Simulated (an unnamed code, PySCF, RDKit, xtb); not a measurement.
**LiSiN: a search for the lowest isomer**

Only the formula LiSiN is given. Aim: find the structure of lowest free energy at 298.15 K, then its properties.

Plan: many cheap relaxations first (GFN2-xTB), then density-functional screening, relaxation at B3LYP-D4/def2-TZVP, vibrations and a final energy. The numbers are computed, not measured.

4 further runs of the same task are left out: 4 set aside as unsound or not needed.

## 1. Candidates

A program enumerates the bonding patterns with one Lewis structure each (two rings at most, one unusual centre or charged pair), with their diastereomers. O–O, O–halogen and N–halogen bonds and N–N–N chains are not drawn. That gives 3 candidates.

```csv
label,SMILES,spin
c464,[Li][Si]#N,singlet
c676,[Li][N]=[Si],singlet
c760,[Li][N]=[Si],triplet
```

Candidates are built by distance geometry, with a force field where one applies, in up to four conformers (letters a to d). 2 starts with atoms placed at random are added, to find patterns that the rules miss.

## 2. First filter: tight binding

All 5 starts are relaxed the same way. One of them, c760a (enumerated, embedded by distance geometry and UFF), in full:

Contents of start.xyz:

```xyz
3
c760a
Li     0.619348     0.101939     0.852096
N      0.083691    -1.337999    -0.286666
Si     1.039140    -1.933481    -1.353698
```

Run with:

```console
$ xtb start.xyz --gfn 2 --opt --uhf 2
```

Output, shortened:

```text
* xtb version 6.7.1
[...]
          :  # basis functions                  18          :
[...]
          :  # electrons                        10          :
[...]
          :  Hamiltonian                  GFN2-xTB          :
[...]
          :  net charge                          0          :
          :  unpaired electrons                  2          :
[...]
   *** convergence criteria satisfied after 21 iterations ***
[...]
   *** GEOMETRY OPTIMIZATION CONVERGED AFTER 7 ITERATIONS ***
[...]
   *** convergence criteria satisfied after 3 iterations ***
[...]
         ::                     SUMMARY                     ::
         :::::::::::::::::::::::::::::::::::::::::::::::::::::
         :: total energy              -4.764122006929 Eh    ::
         :: gradient norm              0.000194170739 Eh/a0 ::
         :: HOMO-LUMO gap              0.278740546112 eV    ::
         ::.................................................::
         :: SCC energy                -4.807836904260 Eh    ::
         :: -> isotropic ES            0.036632821448 Eh    ::
         :: -> anisotropic ES          0.012675736623 Eh    ::
         :: -> anisotropic XC         -0.004733961102 Eh    ::
         :: -> dispersion             -0.001209329411 Eh    ::
         :: repulsion energy           0.043714897331 Eh    ::
         :: add. restraining           0.000000000000 Eh    ::
         :: total charge              -0.000000000000 e     ::
         :::::::::::::::::::::::::::::::::::::::::::::::::::::
[...]
         6        0.9953           -0.1802432              -4.9047 (HOMO)
         7        0.0044           -0.1699996              -4.6259 (LUMO)
[...]
     #   Z          covCN         q      C6AA      α(0)
     1   3 Li       1.053     0.297    39.263    19.032
     2   7 N        1.530    -0.518    33.886     8.500
     3  14 Si       1.168     0.221   228.553    32.784
[...]
     #   Z sym  total        # sym  WBO       # sym  WBO       # sym  WBO
 ---------------------------------------------------------------------------
     1   3 Li   1.084 --     2 N    0.591     3 Si   0.494
     2   7 N    2.747 --     3 Si   2.157     1 Li   0.591
     3  14 Si   2.650 --     2 N    2.157     1 Li   0.494
 ---------------------------------------------------------------------------
[...]
molecular dipole:
                 x           y           z       tot (Debye)
 q only:        0.658       0.483       0.140
   full:        1.035       0.558       0.022       2.989
molecular quadrupole (traceless):
[...]
          | TOTAL ENERGY               -4.764122006929 Eh   |
          | GRADIENT NORM               0.000194170739 Eh/α |
          | HOMO-LUMO GAP               0.278740546112 eV   |
           -------------------------------------------------
[...]
```

## 3. The minima found

5 of the 5 relaxations converged; 2 ended on a minimum already found. 3 distinct structures remain:

```csv
label,start,SMILES after,spin,energy (kcal/mol)
c676a,drawn and random,[Li][N]=[Si],singlet,0.0
c464a,drawn,[Li][Si]#N,singlet,10.9
c760a,drawn,[Li][N]=[Si],triplet,76.4
```

GFN2-xTB has no spin polarisation, so it can't rank spin states and is rough for open shells.

## 4. Single points on the low minima

A choice of the minima (the low ones first, few conformers of a pattern, up to a cap) and the lowest that fell apart get a single point at r2SCAN-D4/def2-SVP on the tight-binding geometry, and one at HF/STO-3G for comparison. The lowest singlets are also tried as triplets at the same geometry (label ending in t). The first, c676a:

Contents of input.yaml:

```yaml
crystal:
  periodic: [false, false, false]
  atoms:
    - symbol: Li
      position_ang: [0.351649, 0.053646, 0.969330]
    - symbol: N
      position_ang: [0.573556, -1.067236, -0.267789]
    - symbol: Si
      position_ang: [0.784103, -2.123584, -1.434441]
basis:
  gaussian:
    orbitals: def2-SVP
hamiltonian:
  xc: r2scan
  dispersion: d4
scf:
  lower_state_search: off
```

Run with:

```console
$ dft run input.yaml --threads 1 --pin off --max-ram 2610MiB --events-out events.jsonl --progress --plain --runs-dir runs
```

Output, shortened:

```text
Warning: RAYON_NUM_THREADS=1 ignored (pool sized by the plan → 1); use --threads N
Functional definition: r2SCAN
  name "r2SCAN"
[...]
504 factors; their error is unknown
[...]
mean field -9566.45004307 eV, -351.5605547102 hartree, gradient 4.9e-7 eV, S^2 0.000000; 0 other end points of the search recorded, 0 dependent functions left out
reference -9566.45005504 eV, -351.5605551500 hartree; 12, 12 occupied and 29, 29 virtual orbitals, 504 factors
Total energy: -9566.46116664 eV, -351.5609634939 hartree
Checks for a lower state left out: stability, starts, cluster_reference, orbital_swaps, neighbouring_geometries, increment
```

Run time: 0.5 s. Hardware: 1 thread of AMD EPYC 9R45 (Zen 5), shared host.

Relative energies in kcal/mol, each column from its lowest structure that stays in one piece:

```csv
label,SMILES,spin,GFN2-xTB,HF/STO-3G,r2SCAN-D4/def2-SVP
c676a,[Li][N]=[Si],singlet,0.0,0.0,0.0
c464a,[Li][Si]#N,singlet,10.9,73.8,50.9
c760a,[Li][N]=[Si],triplet,76.4,29.6,75.5
c464at,[Li][Si]#N,triplet,–,–,104.6
```

## 5. Relaxing the best candidates

3 candidates are relaxed at B3LYP-D4/def2-TZVP (chosen among the lowest in one piece, with other spins of them). The first, c676a:

Contents of input.yaml:

```yaml
basis:
  gaussian: {orbitals: def2-TZVP}
crystal:
  periodic: [false, false, false]
  atoms:
    - {symbol: Li, position_ang: [0.351649, 0.053646, 0.969330]}
    - {symbol: "N", position_ang: [0.573556, -1.067236, -0.267789]}
    - {symbol: Si, position_ang: [0.784103, -2.123584, -1.434441]}
hamiltonian: {xc: {name: B3LYP}, dispersion: d4}
scf: {lower_state_search: "off"}
relax: {f_tol: 0.003}
```

Run with:

```console
$ dft run input.yaml --threads 1 --pin off --max-ram 2610MiB --events-out events.jsonl --progress --plain --runs-dir runs
```

Output, shortened:

```text
Warning: RAYON_NUM_THREADS=1 ignored (pool sized by the plan → 1); use --threads N
[...]
Functional definition: B3LYP
  name "B3LYP"
[...]
545 factors; their error is unknown
[...]
mean field -9573.63421956 eV, -351.8245683264 hartree, gradient 3.9e-6 eV, S^2 0.000000; 0 other end points of the search recorded, 0 dependent functions left out
[...]
reference -9573.63444172 eV, -351.8245764908 hartree; 12, 12 occupied and 70, 70 virtual orbitals, 545 factors
relax step   1: F+E_penalty+E_count = -9573.72793283 eV  Δ(F+E_penalty+E_count) = +0.000e0 eV  max|allowed force component| = 1.044e0 eV/Å  Δτ_max = 0.0000 Å  (17 SCF iters, accepted)
[...]
relax step   5: F+E_penalty+E_count = -9573.75389118 eV  Δ(F+E_penalty+E_count) = -2.262e-5 eV  max|allowed force component| = 3.894e-3 eV/Å  Δτ_max = 0.0011 Å  (13 SCF iters, accepted)
[...]
relax step   6: F+E_penalty+E_count = -9573.75389251 eV  Δ(F+E_penalty+E_count) = -1.331e-6 eV  max|allowed force component| = 3.157e-5 eV/Å  Δτ_max = 0.0004 Å  (12 SCF iters, accepted)
Total energy: -9573.75411582 eV, -351.8289744328 hartree
Atom 0 at     0.346951     0.076281     0.994428 Å, force    -0.000016     0.000002     0.000011 eV/Å
Atom 1 at     0.577147    -1.083113    -0.285553 Å, force     0.000032     0.000007    -0.000010 eV/Å
Atom 2 at     0.785209    -2.130342    -1.441775 Å, force    -0.000015    -0.000009    -0.000001 eV/Å
Dipole moment:    -0.159518     0.803453     0.887016 e Å
Checks for a lower state left out: stability, starts, cluster_reference, orbital_swaps, neighbouring_geometries, increment
```

Run time: 3.3 s. Hardware: 1 thread of AMD EPYC 9R45 (Zen 5), shared host.

Energy change by step (eV): 0.0000, -0.0199, -0.0259, -0.0259, -0.0260, -0.0260.

After the run. Bond lengths: Li1–N2 1.742 Å, N2–Si3 1.574 Å. Angles: Li1–N2–Si3 180.0°.

## 6. After refinement

```csv
label,spin,r2SCAN-D4/def2-SVP (kcal/mol),"B3LYP-D4/def2-TZVP, relaxed (kcal/mol)",time
c676a,singlet,0.0,0.0,3.3 s
c464a,singlet,50.9,52.4,2.2 s
c760a,triplet,75.5,71.8,20 s
```

c676a: Bond lengths: Li1–N2 1.742 Å, N2–Si3 1.574 Å. Angles: Li1–N2–Si3 180.0°.

c464a: Bond lengths: Li1–Si3 2.416 Å, N2–Si3 1.572 Å. Angles: Li1–Si3–N2 180.0°.

c760a: Bond lengths: Li1–N2 1.851 Å, N2–Si3 1.652 Å. Angles: Li1–N2–Si3 91.8°.

## 7. Are they minima? Harmonic frequencies

The lowest few in one piece go on as finalists. Harmonic vibrations at B3LYP-D4/def2-TZVP test each finalist and give the zero-point energy and the thermal terms. The first, c676a:

Contents of input.yaml:

```yaml
crystal:
  periodic: [false, false, false]
  atoms:
    - {symbol: Li, position_ang: [0.000000, 0.000000, -1.686117]}
    - {symbol: N, position_ang: [0.000000, 0.000000, 0.056162]}
    - {symbol: Si, position_ang: [0.000000, 0.000000, 1.629956]}
basis:
  gaussian: {orbitals: def2-TZVP}
hamiltonian: {xc: {name: B3LYP}, dispersion: d4}
scf: {lower_state_search: "off"}
phonons: {}
```

Run with:

```console
$ dft run input.yaml --threads 1 --pin off --max-ram 2610MiB --events-out events.jsonl --progress --plain --runs-dir runs
```

Output, shortened:

```text
Warning: RAYON_NUM_THREADS=1 ignored (pool sized by the plan → 1); use --threads N
[... 2 set-up lines as earlier in the session ...]
[...]
545 factors; their error is unknown
[...]
mean field -9573.66010936 eV, -351.8255197589 hartree, gradient 5.5e-6 eV, S^2 0.000000; 0 other end points of the search recorded, 0 dependent functions left out
[...]
reference -9573.66033267 eV, -351.8255279655 hartree; 12, 12 occupied and 70, 70 virtual orbitals, 545 factors
[...]
545 factors; their error is unknown
mean field -9573.66010904 eV, -351.8255197472 hartree, gradient 2.0e-6 eV, S^2 0.000000; 0 other end points of the search recorded, 0 dependent functions left out
[...]
reference -9573.66033235 eV, -351.8255279538 hartree; 12, 12 occupied and 70, 70 virtual orbitals, 545 factors
[...]
545 factors; their error is unknown
[...]
reference -9573.66016174 eV, -351.8255216838 hartree; 12, 12 occupied and 70, 70 virtual orbitals, 545 factors
[...]
545 factors; their error is unknown
mean field -9573.65996251 eV, -351.8255143626 hartree, gradient 6.7e-7 eV, S^2 0.000000; 0 other end points of the search recorded, 0 dependent functions left out
[...]
reference -9573.66018588 eV, -351.8255225710 hartree; 12, 12 occupied and 70, 70 virtual orbitals, 545 factors
Total energy: -9573.75411582 eV, -351.8289744328 hartree
Atom 0 at     0.000000     0.000000    -1.686117 Å, force    -0.000000     0.000000    -0.000020 eV/Å
Atom 1 at     0.000000     0.000000     0.056162 Å, force     0.000000    -0.000000     0.000024 eV/Å
Atom 2 at     0.000000     0.000000     1.629956 Å, force    -0.000000     0.000000    -0.000004 eV/Å
Dipole moment:    -0.000000    -0.000000    -1.207385 e Å
Vibrations: 119.33 119.33 686.10 1292.79 cm⁻¹, zero-point energy 0.137470 eV
Checks for a lower state left out: stability, starts, cluster_reference, orbital_swaps, neighbouring_geometries, increment
```

It took 6.6 s on 1 thread of AMD EPYC 9R45 (Zen 5), shared host.

## 8. Thermal terms of the finalists

At 298.15 K and 1 atm, ideal gas, rigid rotor and harmonic oscillator:

```csv
label,SMILES,spin,point group,lowest mode (cm⁻¹),zero-point (kcal/mol),G − E (kcal/mol)
c676a,[Li][N]=[Si],singlet,C∞v,119,3.2,-11.6
c464a,[Li][Si]#N,singlet,C∞v,63,2.6,-12.9
c760a,[Li][N][Si] ‡,triplet,Cs,270,2.6,-13.6
```

‡ marks the bonded skeleton alone, with all bonds drawn single: no Lewis structure was assigned that passes a check against the bond lengths.

## 9. The final energy

Single points at CCSD(T)/def2-TZVPP on the refined geometries decide the order.

c676a, CCSD(T)/def2-TZVPP:

Contents of input.yaml:

```yaml
crystal:
  periodic: [false, false, false]
  atoms:
    - symbol: Li
      position_ang: [0.000000, 0.000000, -1.686117]
    - symbol: N
      position_ang: [0.000000, 0.000000, 0.056162]
    - symbol: Si
      position_ang: [0.000000, 0.000000, 1.629956]
basis:
  gaussian:
    orbitals: def2-TZVPP
correlation:
  method: ccsd_t
  frozen_orbitals: {"N": 1, Si: 5, Li: 0}
```

Run with:

```console
$ dft run input.yaml --threads 1 --pin off --max-ram 2610MiB --events-out events.jsonl --progress --plain --runs-dir runs
```

Output, shortened:

```text
Warning: RAYON_NUM_THREADS=1 ignored (pool sized by the plan → 1); use --threads N
Functional definition: HF
  name "HF"
[...]
594 factors; integrals over basis functions are off by at most 1.2e-3 eV
[...]
mean field -9547.30780346 eV, -350.8570903794 hartree, gradient 3.9e-6 eV, S^2 0.000000; 0 other end points of the search recorded, 0 dependent functions left out
6 core orbitals not correlated: weight in the atoms' cores, before any rotation towards them, 1.000 or more for the frozen orbitals, at most 0.000 for the correlated occupied ones
reference -9547.30780346 eV, -350.8570903794 hartree; 6, 6 occupied and 80, 80 virtual orbitals, 594 factors
second order -9.52950315 eV of doubles, -0.00000000 eV of singles
cycle   1  -9.21928682 eV  change    3.1e-1 eV  update   1.2e-1
[...]
cycle  11  -9.69633249 eV  change    4.6e-6 eV  update   4.7e-6
perturbative correction -0.54961705 eV, -0.0201980541 hartree
Total energy: -9557.55375300 eV, -351.2336220802 hartree
```

Wall time 0.94 s (1 thread of AMD EPYC 9R45 (Zen 5), shared host).

## 10. c464a at CCSD(T)/def2-TZVPP

Contents of input.yaml:

```yaml
crystal:
  periodic: [false, false, false]
  atoms:
    - {symbol: Li, position_ang: [0.000000, 0.000000, -2.135086]}
    - {symbol: "N", position_ang: [0.000000, 0.000000, 1.853754]}
    - {symbol: Si, position_ang: [0.000000, 0.000000, 0.281332]}
basis:
  gaussian:
    orbitals: def2-TZVPP
correlation:
  method: ccsd_t
  frozen_orbitals: {"N": 1, Si: 5, Li: 0}
```

Run with:

```console
$ dft run input.yaml --threads 1 --pin off --max-ram 2610MiB --events-out events.jsonl --progress --plain --runs-dir runs
```

Output, shortened:

```text
Warning: RAYON_NUM_THREADS=1 ignored (pool sized by the plan → 1); use --threads N
[... 2 set-up lines as earlier in the session ...]
[...]
594 factors; integrals over basis functions are off by at most 1.2e-3 eV
[...]
mean field -9544.63262531 eV, -350.7587793957 hartree, gradient 4.7e-6 eV, S^2 0.000000; 0 other end points of the search recorded, 0 dependent functions left out; unrestricted orbitals would lower it
6 core orbitals not correlated: weight in the atoms' cores, before any rotation towards them, 1.000 or more for the frozen orbitals, at most 0.000 for the correlated occupied ones
reference -9544.63262531 eV, -350.7587793957 hartree; 6, 6 occupied and 80, 80 virtual orbitals, 594 factors
second order -10.29996218 eV of doubles, -0.00000000 eV of singles
cycle   1  -9.42536480 eV  change    8.7e-1 eV  update   1.8e-1
[...]
cycle  13  -10.17504707 eV  change   -2.3e-6 eV  update   1.3e-5
perturbative correction -0.71627526 eV, -0.0263226301 hartree
Total energy: -9555.52394763 eV, -351.1590281087 hartree
```

Run time: 1.4 s. Hardware: 1 thread of AMD EPYC 9R45 (Zen 5), shared host.

For c464a the log finds that unrestricted Hartree-Fock orbitals lie lower, a sign to watch the closed-shell reference there.

## 11. Putting it together

Energies in kcal/mol from c676a; G adds the thermal terms to the CCSD(T)/def2-TZVPP energy. The columns left of the relaxed level are at the tight-binding geometries.

```csv
label,SMILES,spin,HF/STO-3G,r2SCAN-D4/def2-SVP,B3LYP-D4/def2-TZVP,HF/def2-TZVPP,MP2/def2-TZVPP,CCSD(T)/def2-TZVPP,G,share at equilibrium,T1
c676a,[Li][N]=[Si],singlet,0.0,0.0,0.0,0.0,0.0,0.0,0.0,100.0 %,0.022
c464a,[Li][Si]#N,singlet,73.8,50.9,52.4,61.7,43.9,46.8,45.5,< 0.1 %,0.027
c760a,[Li][N][Si] ‡,triplet,29.6,75.5,71.8,49.9,91.1,75.7,73.6,< 0.1 %,0.126
```

‡ marks the bonded skeleton alone, with all bonds drawn single: no Lewis structure was assigned that passes a check against the bond lengths.

Lowest found: c676a, `[Li][N]=[Si]`, a singlet of point group C∞v. Bond lengths: Li1–N2 1.742 Å, N2–Si3 1.574 Å. Angles: Li1–N2–Si3 180.0°.

```xyz
3

Li    0.0000    0.0000   -1.6861
N     0.0000    0.0000    0.0562
Si    0.0000    0.0000    1.6300
```

## 12. Density, orbitals and dipole (PBE0/def2-TZVPD)

Contents of input.yaml:

```yaml
crystal:
  periodic: [false, false, false]
  atoms:
    - symbol: Li
      position_ang: [0.000000, 0.000000, -1.686117]
    - symbol: N
      position_ang: [0.000000, 0.000000, 0.056162]
    - symbol: Si
      position_ang: [0.000000, 0.000000, 1.629956]
basis:
  gaussian:
    orbitals: def2-TZVPD
hamiltonian:
  xc: {name: PBE0}
output: {forces: true, orbitals: {seedname: orbitals}}
```

Run with:

```console
$ dft run input.yaml --threads 1 --pin off --max-ram 2610MiB --events-out events.jsonl --progress --plain --runs-dir runs
```

Output, shortened:

```text
Warning: RAYON_NUM_THREADS=1 ignored (pool sized by the plan → 1); use --threads N
Functional definition: PBE0
  name "PBE0"
[...]
640 factors; their error is unknown
[...]
mean field -9567.20884193 eV, -351.5884400540 hartree, gradient 1.5e-5 eV, S^2 0.000000; 0 other end points of the search recorded, 0 dependent functions left out
[...]
reference -9567.20888049 eV, -351.5884414711 hartree; 12, 12 occupied and 85, 85 virtual orbitals, 640 factors
Total energy: -9567.20888049 eV, -351.5884414711 hartree
Atom 0 at     0.000000     0.000000    -1.686117 Å, force    -0.000000    -0.000000    -0.039943 eV/Å
Atom 1 at     0.000000     0.000000     0.056162 Å, force     0.000000     0.000000     0.244488 eV/Å
Atom 2 at     0.000000     0.000000     1.629956 Å, force    -0.000000    -0.000000    -0.204545 eV/Å
Dipole moment:     0.000000    -0.000000    -1.232043 e Å
```

Wall time 0.72 s (1 thread of AMD EPYC 9R45 (Zen 5), shared host).

## 13. Frequencies after a tight-binding relaxation (GFN2-xTB)

Contents of start.xyz:

```xyz
3
c676a
Li     0.000000     0.000000    -1.686117
N      0.000000     0.000000     0.056162
Si     0.000000     0.000000     1.629956
```

Run with:

```console
$ xtb start.xyz --gfn 2 --ohess tight
```

Output, shortened:

```text
* xtb version 6.7.1
[...]
          :  # basis functions                  18          :
[...]
          :  # electrons                        10          :
[...]
          :  Hamiltonian                  GFN2-xTB          :
[...]
          :  net charge                          0          :
          :  unpaired electrons                  0          :
[...]
   *** convergence criteria satisfied after 13 iterations ***
[...]
   *** GEOMETRY OPTIMIZATION CONVERGED AFTER 5 ITERATIONS ***
[...]
   *** convergence criteria satisfied after 3 iterations ***
[...]
         ::                     SUMMARY                     ::
         :::::::::::::::::::::::::::::::::::::::::::::::::::::
         :: total energy              -4.885880489528 Eh    ::
         :: gradient norm              0.000730437732 Eh/a0 ::
         :: HOMO-LUMO gap              3.282282074070 eV    ::
         ::.................................................::
         :: SCC energy                -4.944411522532 Eh    ::
         :: -> isotropic ES            0.047849406531 Eh    ::
         :: -> anisotropic ES          0.022530129420 Eh    ::
         :: -> anisotropic XC         -0.012594209439 Eh    ::
         :: -> dispersion             -0.001254674831 Eh    ::
         :: repulsion energy           0.058531033005 Eh    ::
         :: add. restraining           0.000000000000 Eh    ::
         :: total charge               0.000000000000 e     ::
         :::::::::::::::::::::::::::::::::::::::::::::::::::::
[...]
         5        2.0000           -0.2778545              -7.5608 (HOMO)
         6                         -0.1572329              -4.2785 (LUMO)
[...]
     #   Z          covCN         q      C6AA      α(0)
     1   3 Li       0.841     0.336    42.219    20.262
     2   7 N        1.530    -0.583    36.007     8.763
     3  14 Si       0.955     0.247   231.296    33.045
[...]
molecular dipole:
                 x           y           z       tot (Debye)
 q only:       -0.000      -0.000      -0.326
   full:       -0.000      -0.000      -1.005       2.554
molecular quadrupole (traceless):
[...]
          | TOTAL ENERGY               -4.885880489524 Eh   |
          | TOTAL ENTHALPY             -4.875771691384 Eh   |
          | TOTAL FREE ENERGY          -4.904328782206 Eh   |
          | GRADIENT NORM               0.000730661757 Eh/α |
[...]
```

[end of part 1 of 2]
